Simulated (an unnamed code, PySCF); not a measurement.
Species: CS2, net charge 0, triplet state. 
Coordinates optimised at B3LYP-D3(BJ)/def2-TZVP (unnamed code):
```xyz
3

S     -1.4436     0.1596    -0.0522
C     -0.0196    -0.5175     0.3408
S      1.4510     0.0345    -0.0756
```
Charge 0, spin multiplicity 3.

Total electronic energies in hartree. Frozen core in correlated methods unless marked; unrestricted references for open shells; no spin-orbit coupling. Non-relativistic unless marked X2C. CBS(X,Y): correlation extrapolated as X^-3; Hartree-Fock from the larger set. The bracket is a focal-point correction in the basis named.

```csv
level,program,energy (Eh)
HF/cc-pVTZ,unnamed code,-832.89709
HF-D4/def2-TZVPD,PySCF + dftd4,-832.89965
PBE-D4/def2-TZVPD,unnamed code + dftd4,-834.05819
revPBE-D4/def2-TZVPD,unnamed code + dftd4,-834.29947
r2SCAN/def2-TZVPD,unnamed code,-834.36309
B97M-V/def2-TZVPD,unnamed code,-834.23032
B3LYP-D3(BJ)/def2-TZVPD,unnamed code + dftd3,-834.47443
PBE0/STO-3G,unnamed code,-824.79203
PBE0/def2-SVP,unnamed code,-833.78856
PBE0-D3(BJ)/def2-TZVP,unnamed code + dftd3,-834.11097
PBE0/def2-TZVP,unnamed code,-834.10851
BHLYP-D3(BJ)/def2-TZVPD,unnamed code + dftd3,-834.40856
TPSSh-D3(BJ)/def2-TZVPD,PySCF + dftd3,-834.47613
wB97X-V/def2-TZVPD,unnamed code,-834.28856
MP2/cc-pwCVTZ,unnamed code,-833.35446
SCS-MP2/6-31G*,unnamed code,-833.13373
SCS-MP2/cc-pVTZ,unnamed code,-833.33015
CCSD/aug-cc-pV(D+d)Z,unnamed code,-833.27461
CCSD/cc-pV(T+d)Z,unnamed code,-833.38041
CCSD/cc-pVTZ,unnamed code,-833.37495
X2C-CCSD(T)/cc-pVTZ-DK,unnamed code,-835.58127
"RI-MP2/CBS(aug-cc-pV(T+d)Z,aug-cc-pV(Q+d)Z)+[CCSD(T)-MP2]/aug-cc-pV(D+d)Z",unnamed code,-833.4757
"CCSD(T)/CBS(cc-pV(T+d)Z,cc-pV(Q+d)Z)",unnamed code,-833.4792
```

Totals of different functionals don't rank their quality; only differences between species are comparable.
